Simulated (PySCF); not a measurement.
**CH4Si (SMILES C[SiH]) at 6 levels**

Wanted: a comparison of 6 runs (M06-2X/STO-3G, wB97X-V/STO-3G, CCSDTQ/STO-3G, NEVPT2(2,2)/STO-3G, QCISD(T)/STO-3G, FCI/STO-3G) of CH4Si. Input form: a Python script.

Program for the calculation: PySCF 2.14.0.

2 further runs of the same task are left out: 2 set aside as unsound or not needed.

**1. The structure to begin with**

CH4Si: 6 atoms, total charge 0, spin state singlet. As SMILES, `C[SiH]`. The Si2–H6 distance was set to 2.756 Å, away from the relaxed value. At this shape a bond of the SMILES string is far longer than usual.

Bond lengths: C1–Si2 1.892 Å, C1–H3 1.098 Å, C1–H4 1.091 Å, C1–H5 1.098 Å. Angles: Si2–C1–H3 109.7°, Si2–C1–H4 113.8°, Si2–C1–H5 109.5°, H3–C1–H4 109.0°, H3–C1–H5 105.5°, H4–C1–H5 109.0°.

**2. The energy at M06-2X/STO-3G (run 1)**

File run.py:

```python
from pyscf import gto, dft

mol = gto.Mole()
mol.atom = '''
C      0.995132    -2.672441    -0.944228
Si     2.905267    -1.584337     1.876377
H     -1.014403    -2.755778    -0.437593
H      1.578112    -4.504720    -1.686324
H      1.126468    -1.258926    -2.456954
H      0.268719     2.872384     2.426408
'''
mol.unit = 'bohr'
mol.max_memory = 1860
mol.charge = 0
mol.basis = 'sto-3g'
mol.verbose = 3
mol.build()

mf = dft.RKS(mol)
mf.xc = 'm06-2x'
mf.grids.level = 5
mf.conv_tol = 1e-10
mf.kernel()
if not mf.converged:
    mf = mf.newton().run(mf.mo_coeff, mf.mo_occ)

etot = mf.e_tot
print('E(%s) = %.9f' % ('M06-2X', etot))
```

Run with:

```
OMP_NUM_THREADS=1 python run.py
```

Standard output:

```text
converged SCF energy = -325.908606528189
E(M06-2X) = -325.908606528
```

Wall time 4.5 s (1 thread of Arm Neoverse V1, shared host); peak memory 0.2 GiB.

**3. The energy at wB97X-V/STO-3G (run 2)**

File run.py:

```python
from pyscf import gto, dft

system = gto.M(
    atom='''
C      0.526601    -1.414195    -0.499664
Si     1.537401    -0.838395     0.992936
H     -0.536799    -1.458295    -0.231564
H      0.835101    -2.383795    -0.892364
H      0.596101    -0.666195    -1.300164
H      0.142200     1.520000     1.284000
''',
    basis='sto-3g',
    max_memory=1860,
    verbose=3,
)

ks = dft.RKS(system)
ks.xc = 'wb97x-v'
ks.nlcgrids.level = 1
ks.grids.level = 5
ks.conv_tol = 1e-10
ks.kernel()
if not ks.converged:
    ks = ks.newton().run(ks.mo_coeff, ks.mo_occ)

e_tot = ks.e_tot
print('E(%s) = %.9f' % ('WB97X-V', e_tot))
```

Run with:

```
OMP_NUM_THREADS=1 python run.py
```

Standard output:

```text
converged SCF energy = -325.845120524611
E(WB97X-V) = -325.845120525
```

It took 22 s on 1 thread of Arm Neoverse V1, shared host; peak memory 0.19 GiB.

Run 3 isn't shown in full; the table further down has it.

**4. A single-point energy at NEVPT2(2,2)/STO-3G (run 4)**

File calc.py:

```python
import numpy
from pyscf import gto, scf, mp, mcscf, mrpt

mol = gto.Mole()
mol.atom = '''
C    0.526601  -1.414195  -0.499664
Si   1.537401  -0.838395   0.992936
H   -0.536799  -1.458295  -0.231564
H    0.835101  -2.383795  -0.892364
H    0.596101  -0.666195  -1.300164
H    0.142200   1.520000   1.284000
'''
mol.max_memory = 1860
mol.verbose = 4
mol.basis = 'sto-3g'
mol.charge = 0
mol.build()

calc0 = mol.RHF()
calc0.conv_tol = 1e-10
calc0.kernel()
if not calc0.converged:
    calc0 = calc0.newton().run(calc0.mo_coeff, calc0.mo_occ)

pt = mp.MP2(scf.addons.convert_to_uhf(calc0)).run()
noons, natorbs = mcscf.addons.make_natural_orbitals(pt)
print('natural occupations', numpy.round(noons[:40], 4))
cas = mcscf.CASSCF(calc0, 2, 2)
cas.fix_spin_(ss=0.0)
cas.natorb = True
cas.kernel(natorbs)
e_pt2 = mrpt.NEVPT(cas).kernel()
energy = cas.e_tot + e_pt2
print('E(%s) = %.9f' % ('NEVPT2', energy))
```

Run with:

```
OMP_NUM_THREADS=1 python calc.py
```

Standard output:

```text
PySCF version 2.14.0

[... 60 lines left out ...]
converged SCF energy = -325.037829402347
[... 32 lines left out ...]
sorting_mo_energy = False
[... 18 lines left out ...]
1-step CASSCF converged in   2 macro ( 14 JK   5 micro) steps
[... 2 lines left out ...]
Natural orbital (expansion on meta-Lowdin AOs) in CAS space
[... 8 lines left out ...]
CASSCF energy = -325.144071751894
[... 2 lines left out ...]
******** <class 'pyscf.mrpt.nevpt2.NEVPT'> ********
NEVPT2 (1e+1e, 2o), ncore = 11, nvir = 5
root = 0
Natural occ [1.49464363 0.50535637]
Natural orbital (expansion on meta-Lowdin AOs) in CAS space
               #1        #2
0 C 1s          -0.00004  -0.00012
0 C 2s           0.00470   0.00567
0 C 2px         -0.00501  -0.00210
[... 14 lines of this table left out ...]
5 H 1s          -0.74254   0.66529
<CAS-nat-orb|mo-hf>  12     12      -0.99149611
<CAS-nat-orb|mo-hf>  13     14      -0.99188427
Sr    (-1)',   E = -0.00000000012347
Si    (+1)',   E = 0.00000000000537
Sijrs (0)  ,   E = -0.07117052506188
Sijr  (+1) ,   E = -0.00168851035133
Srsi  (-1) ,   E = -0.00050792825216
Srs   (-2) ,   E = -0.00000653377998
Sij   (+2) ,   E = -0.00031081328683
Sir   (0)' ,   E = -0.00156362659093
Nevpt2 Energy = -0.075247937441223
E(NEVPT2) = -325.219319689
```

Wall time 0.95 s (1 thread of Arm Neoverse V1, shared host); peak memory 0.12 GiB.

Run 5 isn't shown in full; the table further down has it.

**5. A single-point energy at FCI/STO-3G (run 6)**

File calc.py:

```python
from pyscf import gto, mcscf
from pyscf import fci

system = gto.M(
    atom=[
    ('C', (0.526601, -1.414195, -0.499664)),
    ('Si', (1.537401, -0.838395, 0.992936)),
    ('H', (-0.536799, -1.458295, -0.231564)),
    ('H', (0.835101, -2.383795, -0.892364)),
    ('H', (0.596101, -0.666195, -1.300164)),
    ('H', (0.142200, 1.520000, 1.284000)),
],
    max_memory=1860,
    spin=0,
    verbose=3,
    basis='sto-3g',
)

hf = system.RHF()
hf.conv_tol = 1e-10
hf.kernel()
if not hf.converged:
    hf = hf.newton().run(hf.mo_coeff, hf.mo_occ)

cas = mcscf.CASCI(hf, hf.mo_coeff.shape[-1] - 6, (system.nelec[0] - 6, system.nelec[1] - 6))  # full CI above the frozen core
cas.fcisolver = fci.direct_spin0.FCI(system)  # even spin states alone
cas.kernel()
print('<S^2> = %.4f' % cas.fcisolver.spin_square(cas.ci, cas.ncas, cas.nelecas)[0])
etot = cas.e_tot
print('Final energy', etot)
```

Run with:

```
OMP_NUM_THREADS=1 python calc.py
```

Standard output:

```text
converged SCF energy = -325.037829402347
CASCI E = -325.244813561355  E(CI) = -26.7813772439607  S^2 = 0.0000000
<S^2> = 0.0000
Final energy -325.24481356135476
```

Wall time 15 s (1 thread of Arm Neoverse V1, shared host); peak memory 0.3 GiB.

**6. The series**

```tsv
run	level	nlc grid	integration grid	energy (Eh)	dipole moment (D) of the reference	HOMO energy (eV)	LUMO energy (eV)	wall time
1	M06-2X/STO-3G	–	5	-325.908607	2.87	-2.68	1.96	4.5 s
2	wB97X-V/STO-3G	1	5	-325.845121	2.92	-3.80	3.35	22 s
3	CCSDTQ/STO-3G	–	–	-325.244817	3.71	-3.34	5.12	38 s
4	NEVPT2(2,2)/STO-3G	–	–	-325.219320	3.71	-3.34	5.12	0.95 s
5	QCISD(T)/STO-3G	–	–	-325.244708	3.71	-3.34	5.12	0.87 s
6	FCI/STO-3G	–	–	-325.244814	3.71	-3.34	5.12	15 s
```

**7. Results**

```
                                          quantity          value
                               run 6: total energy  -325.24481 Eh
       run 6: dipole moment (Hartree–Fock density)         3.71 D
        run 6: HOMO energy (Hartree–Fock orbitals)       -3.34 eV
        run 6: LUMO energy (Hartree–Fock orbitals)        5.12 eV
      run 6: HOMO–LUMO gap (Hartree–Fock orbitals)        8.46 eV
run 6: correlation energy (6 core orbitals frozen)     -207.0 mEh
```

In words: Against full CI in this basis: CCSDTQ -0.0 mEh; QCISD(T) +0.1 mEh. Totals of different functionals can't be ranked against each other. In run 5 the T1 diagnostic is large, so a single reference may not serve. In runs 1, 2, 3, 4, 5, 6 the basis is minimal, so the values are rough. In runs 1, 2, 5 a closed-shell determinant meets a far-stretched bond, which it describes badly. All runs together took 81 s, the longest 38 s.
